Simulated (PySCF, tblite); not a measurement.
# AlH₃− (doublet): changes of charge, EPR parameters, electronic excitations, NMR shifts, part 3 of 4

tblite 0.8.0 and PySCF 2.14.0. Atoms count from 0. The steps go on from the part before.

## 25. Single point (AlH₃): BHandHLYP/cc-pVTZ

Geometry: PBE0-D3(BJ)/def2-SVP, that of another charge or spin state.

Job settings and geometry (Å):

```
{"job": {"kind": "sp", "xc": "BHandHLYP", "basis": "cc-pVTZ", "grid": 2, "scf": {"level_shift": 0.3, "max_cycle": 100}}, "charge": 0, "multiplicity": 1}
Al     0.095151    -0.002978     0.355975
H     -0.946783    -1.244443     0.071277
H     -0.613688     1.446271     0.030911
H      1.486004    -0.189410    -0.504401
```

The log of the run:

```text
final grid: 28008 points
cycle   1  E = -244.1599354484  dE = -3.070e-01  |g| = 1.904e-01  |ddm| = 3.063e+00
cycle   2  E = -244.1759244189  dE = -1.599e-02  |g| = 5.532e-02  |ddm| = 6.498e-01
cycle   3  E = -244.1775288920  dE = -1.604e-03  |g| = 2.212e-02  |ddm| = 1.748e-01
cycle   4  E = -244.1778553102  dE = -3.264e-04  |g| = 8.689e-03  |ddm| = 6.633e-02
cycle   5  E = -244.1779302401  dE = -7.493e-05  |g| = 3.536e-03  |ddm| = 3.464e-02
cycle   6  E = -244.1779448306  dE = -1.459e-05  |g| = 1.462e-03  |ddm| = 1.409e-02
cycle   7  E = -244.1779475010  dE = -2.670e-06  |g| = 6.069e-04  |ddm| = 5.502e-03
cycle   8  E = -244.1779479722  dE = -4.712e-07  |g| = 2.547e-04  |ddm| = 2.204e-03
cycle   9  E = -244.1779480565  dE = -8.426e-08  |g| = 1.073e-04  |ddm| = 9.036e-04
cycle  10  E = -244.1779480714  dE = -1.498e-08  |g| = 4.536e-05  |ddm| = 3.891e-04
cycle  11  E = -244.1779480741  dE = -2.677e-09  |g| = 1.921e-05  |ddm| = 1.681e-04
level shift removed, Fock matrix diagonalised once more
converged SCF energy = -244.1779480741
```

Run time: 1.2 s. Hardware: 1 thread of Arm Neoverse N1, shared host.

## 26. Single point (AlH3− (doublet)): BHandHLYP/cc-pVTZ

Geometry: PBE0-D3(BJ)/def2-SVP, that of another charge or spin state.

Job settings and geometry (Å):

```
{"job": {"kind": "sp", "xc": "BHandHLYP", "basis": "cc-pVTZ", "grid": 2, "scf": {"level_shift": 0.3, "max_cycle": 100}}, "charge": -1, "multiplicity": 2}
Al     0.009790     0.004695    -0.022872
H     -0.925714    -1.264834     0.181922
H     -0.585972     1.468580     0.153555
H      1.541354    -0.189963    -0.404108
```

The log of the run:

```text
final grid: 28008 points
cycle   1  E = -244.1818092352  dE = -2.934e-01  |g| = 1.168e-01  |ddm| = 2.239e+00
cycle   2  E = -244.1974106352  dE = -1.560e-02  |g| = 3.978e-02  |ddm| = 4.256e-01
cycle   3  E = -244.1997124855  dE = -2.302e-03  |g| = 1.527e-02  |ddm| = 1.315e-01
cycle   4  E = -244.2001321660  dE = -4.197e-04  |g| = 6.326e-03  |ddm| = 6.285e-02
cycle   5  E = -244.2002097723  dE = -7.761e-05  |g| = 2.782e-03  |ddm| = 3.121e-02
cycle   6  E = -244.2002282067  dE = -1.843e-05  |g| = 1.313e-03  |ddm| = 1.757e-02
cycle   7  E = -244.2002328613  dE = -4.655e-06  |g| = 5.908e-04  |ddm| = 9.534e-03
cycle   8  E = -244.2002338326  dE = -9.713e-07  |g| = 2.797e-04  |ddm| = 4.491e-03
cycle   9  E = -244.2002340412  dE = -2.086e-07  |g| = 1.282e-04  |ddm| = 2.196e-03
cycle  10  E = -244.2002340843  dE = -4.314e-08  |g| = 5.835e-05  |ddm| = 1.014e-03
cycle  11  E = -244.2002340934  dE = -9.045e-09  |g| = 2.643e-05  |ddm| = 4.696e-04
level shift removed, Fock matrix diagonalised once more
converged SCF energy = -244.2002340934
```

Wall time 2.4 s (1 thread of Arm Neoverse N1, shared host).

## 27. Single point (AlH₃, [AlH3]): BHandHLYP/cc-pVTZ

Geometry: PBE0-D3(BJ)/def2-SVP.

Job settings and geometry (Å):

```
{"job": {"kind": "sp", "xc": "BHandHLYP", "basis": "cc-pVTZ", "grid": 2, "scf": {"level_shift": 0.3, "max_cycle": 100}}, "charge": 0, "multiplicity": 1}
Al     0.009790     0.004695    -0.022872
H     -0.925714    -1.264834     0.181922
H     -0.585972     1.468580     0.153555
H      1.541354    -0.189963    -0.404108
```

The log of the run:

```text
final grid: 28008 points
cycle   1  E = -244.1895795748  dE = -3.012e-01  |g| = 1.758e-01  |ddm| = 3.085e+00
cycle   2  E = -244.2030893392  dE = -1.351e-02  |g| = 5.385e-02  |ddm| = 6.010e-01
cycle   3  E = -244.2046210291  dE = -1.532e-03  |g| = 2.155e-02  |ddm| = 1.825e-01
cycle   4  E = -244.2048825798  dE = -2.616e-04  |g| = 7.139e-03  |ddm| = 6.802e-02
cycle   5  E = -244.2049250138  dE = -4.243e-05  |g| = 2.449e-03  |ddm| = 3.172e-02
cycle   6  E = -244.2049305554  dE = -5.542e-06  |g| = 8.690e-04  |ddm| = 1.079e-02
cycle   7  E = -244.2049312888  dE = -7.334e-07  |g| = 3.102e-04  |ddm| = 3.703e-03
cycle   8  E = -244.2049313850  dE = -9.616e-08  |g| = 1.114e-04  |ddm| = 1.292e-03
cycle   9  E = -244.2049313976  dE = -1.263e-08  |g| = 4.046e-05  |ddm| = 4.668e-04
cycle  10  E = -244.2049313993  dE = -1.696e-09  |g| = 1.482e-05  |ddm| = 1.739e-04
level shift removed, Fock matrix diagonalised once more
converged SCF energy = -244.2049313993
```

Run time: 1.2 s. Hardware: 1 thread of Arm Neoverse N1, shared host.

## 28. Single point (AlH3− (doublet)): BHandHLYP/cc-pVTZ in N,N-dimethylformamide

Geometry: PBE0-D3(BJ)/def2-SVP.

Job settings and geometry (Å):

```
{"job": {"kind": "sp", "xc": "BHandHLYP", "basis": "cc-pVTZ", "grid": 2, "solvent": "N,N-dimethylformamide", "scf": {"level_shift": 0.3, "max_cycle": 100}}, "charge": -1, "multiplicity": 2}
Al     0.095151    -0.002978     0.355975
H     -0.946783    -1.244443     0.071277
H     -0.613688     1.446271     0.030911
H      1.486004    -0.189410    -0.504401
```

The log of the run:

```text
final grid: 28008 points
cycle   1  E = -244.2766654249  dE = -4.231e-01  |g| = 1.248e-01  |ddm| = 2.169e+00
cycle   2  E = -244.2932751860  dE = -1.661e-02  |g| = 4.362e-02  |ddm| = 4.403e-01
cycle   3  E = -244.2965497404  dE = -3.275e-03  |g| = 1.962e-02  |ddm| = 1.442e-01
cycle   4  E = -244.2974085996  dE = -8.589e-04  |g| = 8.717e-03  |ddm| = 8.425e-02
cycle   5  E = -244.2976066059  dE = -1.980e-04  |g| = 4.172e-03  |ddm| = 4.774e-02
cycle   6  E = -244.2976565316  dE = -4.993e-05  |g| = 1.997e-03  |ddm| = 2.778e-02
cycle   7  E = -244.2976692467  dE = -1.272e-05  |g| = 9.691e-04  |ddm| = 1.561e-02
cycle   8  E = -244.2976723430  dE = -3.096e-06  |g| = 4.955e-04  |ddm| = 8.361e-03
cycle   9  E = -244.2976731494  dE = -8.064e-07  |g| = 2.485e-04  |ddm| = 4.523e-03
cycle  10  E = -244.2976733539  dE = -2.045e-07  |g| = 1.238e-04  |ddm| = 2.313e-03
cycle  11  E = -244.2976734065  dE = -5.254e-08  |g| = 6.301e-05  |ddm| = 1.171e-03
cycle  12  E = -244.2976734206  dE = -1.411e-08  |g| = 3.198e-05  |ddm| = 5.965e-04
cycle  13  E = -244.2976734242  dE = -3.671e-09  |g| = 1.660e-05  |ddm| = 2.887e-04
level shift removed, Fock matrix diagonalised once more
converged SCF energy = -244.2976734242
```

Run time: 2.8 s. Hardware: 1 thread of Arm Neoverse N1, shared host.

## 29. Single point (AlH₃, [AlH3]): BHandHLYP/cc-pVTZ in N,N-dimethylformamide

Geometry: PBE0-D3(BJ)/def2-SVP.

Job settings and geometry (Å):

```
{"job": {"kind": "sp", "xc": "BHandHLYP", "basis": "cc-pVTZ", "grid": 2, "solvent": "N,N-dimethylformamide", "scf": {"level_shift": 0.3, "max_cycle": 100}}, "charge": 0, "multiplicity": 1}
Al     0.009790     0.004695    -0.022872
H     -0.925714    -1.264834     0.181922
H     -0.585972     1.468580     0.153555
H      1.541354    -0.189963    -0.404108
```

The log of the run:

```text
final grid: 28008 points
cycle   1  E = -244.1973113969  dE = -3.083e-01  |g| = 1.688e-01  |ddm| = 3.082e+00
cycle   2  E = -244.2099700285  dE = -1.266e-02  |g| = 5.494e-02  |ddm| = 5.522e-01
cycle   3  E = -244.2117269193  dE = -1.757e-03  |g| = 2.259e-02  |ddm| = 1.841e-01
cycle   4  E = -244.2120321626  dE = -3.052e-04  |g| = 7.484e-03  |ddm| = 7.171e-02
cycle   5  E = -244.2120805822  dE = -4.842e-05  |g| = 2.589e-03  |ddm| = 3.266e-02
cycle   6  E = -244.2120867588  dE = -6.177e-06  |g| = 9.031e-04  |ddm| = 1.167e-02
cycle   7  E = -244.2120875290  dE = -7.702e-07  |g| = 3.149e-04  |ddm| = 4.135e-03
cycle   8  E = -244.2120876232  dE = -9.418e-08  |g| = 1.098e-04  |ddm| = 1.448e-03
cycle   9  E = -244.2120876346  dE = -1.143e-08  |g| = 3.836e-05  |ddm| = 5.029e-04
cycle  10  E = -244.2120876360  dE = -1.403e-09  |g| = 1.342e-05  |ddm| = 1.752e-04
level shift removed, Fock matrix diagonalised once more
converged SCF energy = -244.2120876360
```

Wall time 1.3 s (1 thread of Arm Neoverse N1, shared host).

## 30. Single point (AlH3 (triplet)): BHandHLYP/cc-pVTZ

Geometry: PBE0-D3(BJ)/def2-SVP, that of another charge or spin state.

Job settings and geometry (Å):

```
{"job": {"kind": "sp", "xc": "BHandHLYP", "basis": "cc-pVTZ", "grid": 2, "scf": {"level_shift": 0.3, "max_cycle": 100}}, "charge": 0, "multiplicity": 3}
Al     0.095151    -0.002978     0.355975
H     -0.946783    -1.244443     0.071277
H     -0.613688     1.446271     0.030911
H      1.486004    -0.189410    -0.504401
```

The log of the run:

```text
final grid: 28008 points
cycle   1  E = -244.0087085246  dE = -1.557e-01  |g| = 1.478e-01  |ddm| = 2.246e+00
cycle   2  E = -244.0337604188  dE = -2.505e-02  |g| = 4.998e-02  |ddm| = 4.703e-01
cycle   3  E = -244.0374881844  dE = -3.728e-03  |g| = 2.405e-02  |ddm| = 1.632e-01
cycle   4  E = -244.0385229774  dE = -1.035e-03  |g| = 1.148e-02  |ddm| = 8.855e-02
cycle   5  E = -244.0388343167  dE = -3.113e-04  |g| = 5.655e-03  |ddm| = 5.149e-02
cycle   6  E = -244.0389337682  dE = -9.945e-05  |g| = 3.072e-03  |ddm| = 2.965e-02
cycle   7  E = -244.0389708346  dE = -3.707e-05  |g| = 1.971e-03  |ddm| = 1.727e-02
cycle   8  E = -244.0389904274  dE = -1.959e-05  |g| = 1.427e-03  |ddm| = 1.216e-02
cycle   9  E = -244.0390030527  dE = -1.263e-05  |g| = 1.157e-03  |ddm| = 9.488e-03
cycle  10  E = -244.0390125006  dE = -9.448e-06  |g| = 1.030e-03  |ddm| = 8.031e-03
cycle  11  E = -244.0390206234  dE = -8.123e-06  |g| = 9.736e-04  |ddm| = 7.442e-03
cycle  12  E = -244.0390279967  dE = -7.373e-06  |g| = 9.472e-04  |ddm| = 6.969e-03
cycle  13  E = -244.0390363388  dE = -8.342e-06  |g| = 9.981e-04  |ddm| = 8.620e-03
cycle  14  E = -244.0390411275  dE = -4.789e-06  |g| = 8.864e-04  |ddm| = 4.040e-03
cycle  15  E = -244.0390488429  dE = -7.715e-06  |g| = 9.360e-04  |ddm| = 8.520e-03
cycle  16  E = -244.0390604526  dE = -1.161e-05  |g| = 1.398e-03  |ddm| = 1.496e-02
cycle  17  E = -244.0390724311  dE = -1.198e-05  |g| = 1.594e-03  |ddm| = 1.373e-02
cycle  18  E = -244.0390820629  dE = -9.632e-06  |g| = 1.237e-03  |ddm| = 8.271e-03
cycle  19  E = -244.0390941946  dE = -1.213e-05  |g| = 1.789e-03  |ddm| = 1.701e-02
cycle  20  E = -244.0391073999  dE = -1.321e-05  |g| = 3.900e-03  |ddm| = 3.687e-02
cycle  21  E = -244.0391268123  dE = -1.941e-05  |g| = 3.717e-03  |ddm| = 2.279e-02
cycle  22  E = -244.0391444647  dE = -1.765e-05  |g| = 3.442e-03  |ddm| = 1.988e-02
cycle  23  E = -244.0391557758  dE = -1.131e-05  |g| = 4.217e-03  |ddm| = 2.812e-02
cycle  24  E = -244.0391756924  dE = -1.992e-05  |g| = 2.825e-03  |ddm| = 1.207e-02
cycle  25  E = -244.0391868597  dE = -1.117e-05  |g| = 2.959e-03  |ddm| = 1.956e-02
cycle  26  E = -244.0391961867  dE = -9.327e-06  |g| = 3.193e-03  |ddm| = 2.032e-02
cycle  27  E = -244.0392046564  dE = -8.470e-06  |g| = 3.476e-03  |ddm| = 2.214e-02
cycle  28  E = -244.0392132729  dE = -8.616e-06  |g| = 3.366e-03  |ddm| = 1.897e-02
cycle  29  E = -244.0392187939  dE = -5.521e-06  |g| = 3.504e-03  |ddm| = 2.069e-02
cycle  30  E = -244.0392295152  dE = -1.072e-05  |g| = 2.317e-03  |ddm| = 9.216e-03
cycle  31  E = -244.0392286193  dE =  8.960e-07  |g| = 3.355e-03  |ddm| = 2.411e-02
cycle  32  E = -244.0392347372  dE = -6.118e-06  |g| = 2.800e-03  |ddm| = 1.262e-02
cycle  33  E = -244.0392368530  dE = -2.116e-06  |g| = 2.644e-03  |ddm| = 1.099e-02
cycle  34  E = -244.0392423510  dE = -5.498e-06  |g| = 1.826e-03  |ddm| = 7.065e-03
cycle  35  E = -244.0392440739  dE = -1.723e-06  |g| = 1.722e-03  |ddm| = 9.322e-03
cycle  36  E = -244.0392456063  dE = -1.532e-06  |g| = 1.498e-03  |ddm| = 7.463e-03
cycle  37  E = -244.0392476576  dE = -2.051e-06  |g| = 8.137e-04  |ddm| = 3.285e-03
cycle  38  E = -244.0392484526  dE = -7.950e-07  |g| = 3.364e-04  |ddm| = 2.272e-03
cycle  39  E = -244.0392486155  dE = -1.629e-07  |g| = 2.079e-04  |ddm| = 8.374e-04
cycle  40  E = -244.0392486716  dE = -5.614e-08  |g| = 1.894e-04  |ddm| = 9.961e-04
cycle  41  E = -244.0392487223  dE = -5.073e-08  |g| = 1.229e-04  |ddm| = 5.665e-04
cycle  42  E = -244.0392487470  dE = -2.463e-08  |g| = 8.285e-05  |ddm| = 4.028e-04
cycle  43  E = -244.0392487598  dE = -1.287e-08  |g| = 5.139e-05  |ddm| = 2.730e-04
cycle  44  E = -244.0392487659  dE = -6.049e-09  |g| = 2.961e-05  |ddm| = 1.720e-04
level shift removed, Fock matrix diagonalised once more
converged SCF energy = -244.0392487659
```

Run time: 7.5 s. Hardware: 1 thread of Arm Neoverse N1, shared host.

## 31. Single point (AlH₃− (doublet)): B3LYP-D3(BJ)/cc-pVTZ

Geometry: PBE0-D3(BJ)/def2-SVP.

Job settings and geometry (Å):

```
{"job": {"kind": "sp", "xc": "B3LYP", "basis": "cc-pVTZ", "d3": "d3bj", "grid": 2}, "charge": -1, "multiplicity": 2}
Al     0.095151    -0.002978     0.355975
H     -0.946783    -1.244443     0.071277
H     -0.613688     1.446271     0.030911
H      1.486004    -0.189410    -0.504401
```

The log of the run:

```text
coarse grid: 3488 points
cycle   1  E = -244.2179398287  dE = -2.790e-01  |g| = 1.384e-01  |ddm| = 2.409e+00
cycle   2  E = -244.2369860650  dE = -1.905e-02  |g| = 6.178e-02  |ddm| = 1.053e+00
cycle   3  E = -244.2413248742  dE = -4.339e-03  |g| = 1.055e-02  |ddm| = 2.893e-01
cycle   4  E = -244.2413972824  dE = -7.241e-05  |g| = 2.657e-03  |ddm| = 2.842e-02
cycle   5  E = -244.2414017513  dE = -4.469e-06  |g| = 3.704e-04  |ddm| = 6.634e-03
final grid: 28008 points
cycle   6  E = -244.2448522899  dE = -2.259e-06  |g| = 7.711e-04  |ddm| = 9.575e-03
cycle   7  E = -244.2448524109  dE = -1.211e-07  |g| = 4.220e-04  |ddm| = 1.631e-03
cycle   8  E = -244.2448524601  dE = -4.913e-08  |g| = 2.380e-05  |ddm| = 6.304e-04
cycle   9  E = -244.2448524609  dE = -8.503e-10  |g| = 1.098e-05  |ddm| = 1.574e-04
converged SCF energy = -244.2448524609
```

Run time: 1.4 s. Hardware: 1 thread of Arm Neoverse N1, shared host.

## 32. Single point (AlH3): B3LYP-D3(BJ)/cc-pVTZ

Geometry: PBE0-D3(BJ)/def2-SVP, that of another charge or spin state.

Job settings and geometry (Å):

```
{"job": {"kind": "sp", "xc": "B3LYP", "basis": "cc-pVTZ", "d3": "d3bj", "grid": 2}, "charge": 0, "multiplicity": 1}
Al     0.095151    -0.002978     0.355975
H     -0.946783    -1.244443     0.071277
H     -0.613688     1.446271     0.030911
H      1.486004    -0.189410    -0.504401
```

The log of the run:

```text
coarse grid: 3488 points
cycle   1  E = -244.1912172671  dE = -2.523e-01  |g| = 1.979e-01  |ddm| = 3.383e+00
cycle   2  E = -244.1998215930  dE = -8.604e-03  |g| = 1.330e-01  |ddm| = 9.331e-01
cycle   3  E = -244.2066207632  dE = -6.799e-03  |g| = 8.107e-03  |ddm| = 3.447e-01
cycle   4  E = -244.2066411375  dE = -2.037e-05  |g| = 1.165e-03  |ddm| = 2.296e-02
cycle   5  E = -244.2066416621  dE = -5.246e-07  |g| = 2.472e-04  |ddm| = 3.974e-03
final grid: 28008 points
cycle   6  E = -244.2100792558  dE = -1.512e-06  |g| = 1.170e-03  |ddm| = 1.119e-02
cycle   7  E = -244.2100793508  dE = -9.503e-08  |g| = 6.285e-04  |ddm| = 2.085e-03
cycle   8  E = -244.2100793921  dE = -4.130e-08  |g| = 1.916e-05  |ddm| = 7.633e-04
cycle   9  E = -244.2100793923  dE = -1.468e-10  |g| = 7.452e-06  |ddm| = 8.825e-05
converged SCF energy = -244.2100793923
```

It took 0.76 s on 1 thread of Arm Neoverse N1, shared host.

## 33. Single point (AlH3− (doublet)): B3LYP-D3(BJ)/cc-pVTZ

Geometry: PBE0-D3(BJ)/def2-SVP, that of another charge or spin state.

Job settings and geometry (Å):

```
{"job": {"kind": "sp", "xc": "B3LYP", "basis": "cc-pVTZ", "d3": "d3bj", "grid": 2}, "charge": -1, "multiplicity": 2}
Al     0.009790     0.004695    -0.022872
H     -0.925714    -1.264834     0.181922
H     -0.585972     1.468580     0.153555
H      1.541354    -0.189963    -0.404108
```

The log of the run:

```text
coarse grid: 3488 points
cycle   1  E = -244.2126514688  dE = -2.454e-01  |g| = 1.319e-01  |ddm| = 2.478e+00
cycle   2  E = -244.2299373930  dE = -1.729e-02  |g| = 6.042e-02  |ddm| = 1.053e+00
cycle   3  E = -244.2339616964  dE = -4.024e-03  |g| = 1.252e-02  |ddm| = 2.979e-01
cycle   4  E = -244.2340375041  dE = -7.581e-05  |g| = 2.438e-03  |ddm| = 3.396e-02
cycle   5  E = -244.2340412104  dE = -3.706e-06  |g| = 3.470e-04  |ddm| = 6.605e-03
final grid: 28008 points
cycle   6  E = -244.2373684157  dE = -1.873e-06  |g| = 8.206e-04  |ddm| = 1.248e-02
cycle   7  E = -244.2373685338  dE = -1.181e-07  |g| = 4.378e-04  |ddm| = 1.631e-03
cycle   8  E = -244.2373685779  dE = -4.413e-08  |g| = 3.622e-05  |ddm| = 6.164e-04
cycle   9  E = -244.2373685800  dE = -2.106e-09  |g| = 1.557e-05  |ddm| = 2.314e-04
converged SCF energy = -244.2373685800
```

Wall time 1.4 s (1 thread of Arm Neoverse N1, shared host).

## 34. Single point (AlH3, [AlH3]): B3LYP-D3(BJ)/cc-pVTZ

Geometry: PBE0-D3(BJ)/def2-SVP.

Job settings and geometry (Å):

```
{"job": {"kind": "sp", "xc": "B3LYP", "basis": "cc-pVTZ", "d3": "d3bj", "grid": 2}, "charge": 0, "multiplicity": 1}
Al     0.009790     0.004695    -0.022872
H     -0.925714    -1.264834     0.181922
H     -0.585972     1.468580     0.153555
H      1.541354    -0.189963    -0.404108
```

The log of the run:

```text
coarse grid: 3488 points
cycle   1  E = -244.2237424616  dE = -2.564e-01  |g| = 1.633e-01  |ddm| = 3.420e+00
cycle   2  E = -244.2303689283  dE = -6.626e-03  |g| = 7.806e-02  |ddm| = 6.842e-01
cycle   3  E = -244.2317264258  dE = -1.357e-03  |g| = 9.973e-03  |ddm| = 1.759e-01
cycle   4  E = -244.2317414903  dE = -1.506e-05  |g| = 1.025e-03  |ddm| = 1.822e-02
cycle   5  E = -244.2317418826  dE = -3.923e-07  |g| = 7.944e-05  |ddm| = 3.945e-03
final grid: 28008 points
cycle   6  E = -244.2349831666  dE = -1.392e-06  |g| = 9.453e-04  |ddm| = 1.654e-02
cycle   7  E = -244.2349832225  dE = -5.594e-08  |g| = 4.520e-04  |ddm| = 1.648e-03
cycle   8  E = -244.2349832393  dE = -1.676e-08  |g| = 1.870e-05  |ddm| = 4.365e-04
cycle   9  E = -244.2349832394  dE = -1.095e-10  |g| = 4.389e-06  |ddm| = 7.350e-05
converged SCF energy = -244.2349832394
```

Wall time 0.77 s (1 thread of Arm Neoverse N1, shared host).

(Continued in part 4 of 4.)
